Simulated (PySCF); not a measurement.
# [PH4]+ (SMILES [PH4+]) at BCCD(T)/STO-6G

Aim: the energy change on altering one bond length of [PH4]+ at BCCD(T)/STO-6G, from 2 runs. Input form: a Python script.

The results are computed with PySCF 2.14.0.

15 further runs of the same task are left out: 2 that didn't finish, 13 set aside as unsound or not needed.

## Step 1: The structure to begin with

[PH4]+ has 5 atoms, charge +1, and is taken as a singlet. As SMILES, `[PH4+]`. Geometry: relaxed at GFN2-xTB.

Bond lengths: P1–H2 1.375 Å, P1–H3 1.375 Å, P1–H4 1.375 Å, P1–H5 1.375 Å. Angles: H2–P1–H3 109.5°, H2–P1–H4 109.5°, H2–P1–H5 109.5°, H3–P1–H4 109.5°, H3–P1–H5 109.5°, H4–P1–H5 109.5°.

## Step 2: A single-point energy at BCCD(T)/STO-6G

calc.py

```python
# phosphonium
from pyscf import gto, cc
from pyscf.cc.bccd import bccd_kernel_

mol = gto.Mole()
mol.atom = '''
P   -0.000020   0.000000   0.000050
H    1.357460  -0.061330   0.210450
H   -0.617320  -1.016050   0.691010
H   -0.261860  -0.133750  -1.343340
H   -0.478250   1.211140   0.441830
'''
mol.max_memory = 1860
mol.charge = 1
mol.verbose = 3
mol.basis = 'sto-6g'
mol.build()

mf = mol.RHF()
mf.conv_tol = 1e-10
mf.kernel()
if not mf.converged:
    mf = mf.newton().run(mf.mo_coeff, mf.mo_occ)

mycc = cc.CCSD(mf, frozen=5).run()
mycc = bccd_kernel_(mycc, diis=True)
e_t = mycc.ccsd_t()
etot = mycc.e_tot + e_t
print('E = %.10f Eh' % etot)
```

Launch:

```bash
$ OMP_NUM_THREADS=1 python calc.py
```

Standard output:

```text
converged SCF energy = -341.662807871712
E(CCSD) = -341.7334138894323  E_corr = -0.07060601772036564
BCCD loop starts.

******** <class 'pyscf.cc.ccsd.CCSD'> ********
CC2 = 0
CCSD nocc = 4, nmo = 8
frozen orbitals 5
max_cycle = 50
direct = 0
conv_tol = 1e-07
conv_tol_normt = 1e-05
diis_space = 6
diis_start_cycle = 0
diis_start_energy_diff = 1e+09
Init E_corr(CCSD) = -0.0706010631515225
cycle = 1  E_corr(CCSD) = -0.0706384327947089  dE = -3.73696432e-05  norm(t1,t2) = 0.00304924
cycle = 2  E_corr(CCSD) = -0.0706307961387052  dE = 7.636656e-06  norm(t1,t2) = 0.000495584
cycle = 3  E_corr(CCSD) = -0.0706260141415204  dE = 4.78199718e-06  norm(t1,t2) = 0.000102702
cycle = 4  E_corr(CCSD) = -0.0706247768899903  dE = 1.23725153e-06  norm(t1,t2) = 1.84086e-05
cycle = 5  E_corr(CCSD) = -0.0706251806902717  dE = -4.03800281e-07  norm(t1,t2) = 2.75066e-06
cycle = 6  E_corr(CCSD) = -0.0706253096633861  dE = -1.28973114e-07  norm(t1,t2) = 5.34343e-07
cycle = 7  E_corr(CCSD) = -0.0706253390274905  dE = -2.93641043e-08  norm(t1,t2) = 9.35145e-08
CCSD converged
E(CCSD) = -341.7334114625571  E_corr = -0.07062533902749048
BCC iter:    0  E:    -341.733411462557  dE:    2.427e-06  |t1|:    4.430e-04

******** <class 'pyscf.cc.ccsd.CCSD'> ********
CC2 = 0
CCSD nocc = 4, nmo = 8
frozen orbitals 5
max_cycle = 50
direct = 0
conv_tol = 1e-07
conv_tol_normt = 1e-05
diis_space = 6
diis_start_cycle = 0
diis_start_energy_diff = 1e+09
Init E_corr(CCSD) = -0.070623012520689
cycle = 1  E_corr(CCSD) = -0.0706193494484673  dE = 3.66307222e-06  norm(t1,t2) = 0.000374171
cycle = 2  E_corr(CCSD) = -0.070619852320502  dE = -5.02872035e-07  norm(t1,t2) = 6.21359e-05
cycle = 3  E_corr(CCSD) = -0.0706203941935428  dE = -5.41873041e-07  norm(t1,t2) = 1.17624e-05
cycle = 4  E_corr(CCSD) = -0.0706205969720812  dE = -2.02778538e-07  norm(t1,t2) = 1.27499e-06
cycle = 5  E_corr(CCSD) = -0.0706206010326021  dE = -4.06052085e-09  norm(t1,t2) = 9.02359e-08
CCSD converged
E(CCSD) = -341.7334115843111  E_corr = -0.07062060103260209
BCC iter:    1  E:    -341.733411584311  dE:   -1.218e-07  |t1|:    5.759e-06
CCSD(T) correction = -0.000289760957611034
E = -341.7337013453 Eh
```

Wall time 0.82 s (1 thread of Arm Neoverse V1, shared host); peak memory 0.14 GiB.

## Step 3: The distorted shape

calc.py

```python
from pyscf import gto, scf, cc
from pyscf.cc.bccd import bccd_kernel_

system = gto.Mole()
system.atom = '''
P        0.052343       0.026747       0.268701
H        1.409823      -0.034583       0.479101
H       -0.564957      -0.989303       0.959661
H       -0.261860      -0.133750      -1.343340
H       -0.425887       1.237887       0.710481
'''
system.spin = 0
system.verbose = 3
system.basis = 'sto-6g'
system.charge = 1
system.max_memory = 1860
system.build()

mf = scf.RHF(system)
mf.conv_tol = 1e-10
mf.kernel()
if not mf.converged:
    mf = mf.newton().run(mf.mo_coeff, mf.mo_occ)

mycc = cc.CCSD(mf, frozen=5).run()
mycc = bccd_kernel_(mycc, diis=True)
e_t = mycc.ccsd_t()
e_final = mycc.e_tot + e_t
print('Final energy', e_final)
```

Launch:

```bash
$ OMP_NUM_THREADS=1 python calc.py
```

Standard output:

```text
converged SCF energy = -341.630431774698
E(CCSD) = -341.711390585599  E_corr = -0.08095881090145252
BCCD loop starts.

******** <class 'pyscf.cc.ccsd.CCSD'> ********
CC2 = 0
CCSD nocc = 4, nmo = 8
frozen orbitals 5
max_cycle = 50
direct = 0
conv_tol = 1e-07
conv_tol_normt = 1e-05
diis_space = 6
diis_start_cycle = 0
diis_start_energy_diff = 1e+09
Init E_corr(CCSD) = -0.0809113101466888
cycle = 1  E_corr(CCSD) = -0.0811886034900603  dE = -0.000277293343  norm(t1,t2) = 0.00967061
cycle = 2  E_corr(CCSD) = -0.0811691311002619  dE = 1.94723898e-05  norm(t1,t2) = 0.00187192
cycle = 3  E_corr(CCSD) = -0.08113835108934  dE = 3.07800109e-05  norm(t1,t2) = 0.000524506
cycle = 4  E_corr(CCSD) = -0.0811246127207839  dE = 1.37383686e-05  norm(t1,t2) = 8.93191e-05
cycle = 5  E_corr(CCSD) = -0.0811234444229058  dE = 1.16829788e-06  norm(t1,t2) = 1.2238e-05
cycle = 6  E_corr(CCSD) = -0.0811234017863279  dE = 4.2636578e-08  norm(t1,t2) = 2.38978e-06
CCSD converged
E(CCSD) = -341.711386637567  E_corr = -0.08112340178632788
BCC iter:    0  E:    -341.711386637567  dE:    3.948e-06  |t1|:    1.754e-03

******** <class 'pyscf.cc.ccsd.CCSD'> ********
CC2 = 0
CCSD nocc = 4, nmo = 8
frozen orbitals 5
max_cycle = 50
direct = 0
conv_tol = 1e-07
conv_tol_normt = 1e-05
diis_space = 6
diis_start_cycle = 0
diis_start_energy_diff = 1e+09
Init E_corr(CCSD) = -0.0811014463129526
cycle = 1  E_corr(CCSD) = -0.0810667808975572  dE = 3.46654154e-05  norm(t1,t2) = 0.00144326
cycle = 2  E_corr(CCSD) = -0.0810705400043527  dE = -3.7591068e-06  norm(t1,t2) = 0.000264492
cycle = 3  E_corr(CCSD) = -0.0810754335412654  dE = -4.89353691e-06  norm(t1,t2) = 7.02161e-05
cycle = 4  E_corr(CCSD) = -0.0810775791172732  dE = -2.14557601e-06  norm(t1,t2) = 1.2158e-05
cycle = 5  E_corr(CCSD) = -0.0810777691141978  dE = -1.89996925e-07  norm(t1,t2) = 1.38457e-06
cycle = 6  E_corr(CCSD) = -0.0810777858719936  dE = -1.67577958e-08  norm(t1,t2) = 2.03765e-07
CCSD converged
E(CCSD) = -341.711387225374  E_corr = -0.08107778587199362
BCC iter:    1  E:    -341.711387225374  dE:   -5.878e-07  |t1|:    2.749e-05

******** <class 'pyscf.cc.ccsd.CCSD'> ********
CC2 = 0
CCSD nocc = 4, nmo = 8
frozen orbitals 5
max_cycle = 50
direct = 0
conv_tol = 1e-07
conv_tol_normt = 1e-05
diis_space = 6
diis_start_cycle = 0
diis_start_energy_diff = 1e+09
Init E_corr(CCSD) = -0.0810779047439369
cycle = 1  E_corr(CCSD) = -0.081078171310183  dE = -2.66566246e-07  norm(t1,t2) = 2.3801e-05
cycle = 2  E_corr(CCSD) = -0.0810781132142623  dE = 5.80959207e-08  norm(t1,t2) = 4.10289e-06
CCSD converged
E(CCSD) = -341.7113872507618  E_corr = -0.08107811321426225
BCC iter:    2  E:    -341.711387250762  dE:   -2.539e-08  |t1|:    5.159e-07
CCSD(T) correction = -0.000400563316229182
Final energy -341.7117878140781
```

It took 0.76 s on 1 thread of Arm Neoverse V1, shared host; peak memory 0.13 GiB.

## Step 4: Outcome

Level: BCCD(T)/STO-6G, 5 core orbitals frozen.

| quantity | value |
| --- | --- |
| first shape: total energy | -341.73370 Eh |
| first shape: correlation energy (5 core orbitals frozen) | -70.9 mEh |
| first shape: (T) correction | -0.29 mEh |
| distorted shape: total energy | -341.71179 Eh |
| distorted shape: correlation energy (5 core orbitals frozen) | -81.4 mEh |
| distorted shape: (T) correction | -0.40 mEh |
| energy change with the P1–H4 bond stretched from 1.375 to 1.650 Å | 0.596 eV |

In words: With the P1–H4 bond stretched from 1.375 to 1.650 Å the energy rises by 0.60 eV (13.8 kcal/mol). The first shape isn't relaxed at this level, so the change isn't measured from a minimum. The minimal basis adds a large error of its own. The triples (first shape) make up 0.4 % of the correlation energy. The triples (distorted shape) make up 0.5 % of the correlation energy.
